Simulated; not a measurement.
Reactions of `FC=CS`.

Program: an electronic-structure code. Geometries: PBE0-D4/def2-TZVP. ΔE: electronic, gas phase. CCSD(T)/CBS is the MP2 limit (def2-TZVPP, def2-QZVPP) plus CCSD(T) − MP2 in def2-TZVPP, frozen cores. This one scheme is used for every species. Double bonds are as drawn, so ΔE can hold a change between cis and trans. Functionals use def2-TZVPP. Each species was taken in one conformer, which may not be the lowest.

| reaction | HF/CBS(def2) (kJ/mol) | PBE-D4 (kJ/mol) | MP2/CBS(def2) (kJ/mol) | r2SCAN-D4 (kJ/mol) | CCSD(T)/CBS(def2) (kJ/mol) |
| --- | --- | --- | --- | --- | --- |
| `F/C=C\S` + H₂ → `C=CS` + H–F | -100 | -79 | -104 | -80 | -99 |
| `F/C=C\S` + NH₃ → `N/C=C\S` + H–F | -29 | -39 | -53 | -35 | -42 |
| `F/C=C\S` + H₂O → `O/C=C\F` + H₂S | 12 | 27 | 41 | 25 | 32 |
| `F/C=C\S` + H₂ → `C=CF` + H₂S | -91 | -51 | -55 | -55 | -63 |

Largest T1 diagnostic: 0.013, for `O/C=C\F`.

Wall times of runs on species here: PBE0-D4/def2-TZVP vibrational analysis (10 runs), 0.15 s to 2 min each. They ran on 2 to 4 threads of various AMD EPYC, Arm Neoverse and Intel Xeon processors (where recorded). Some shared hosts; development build.
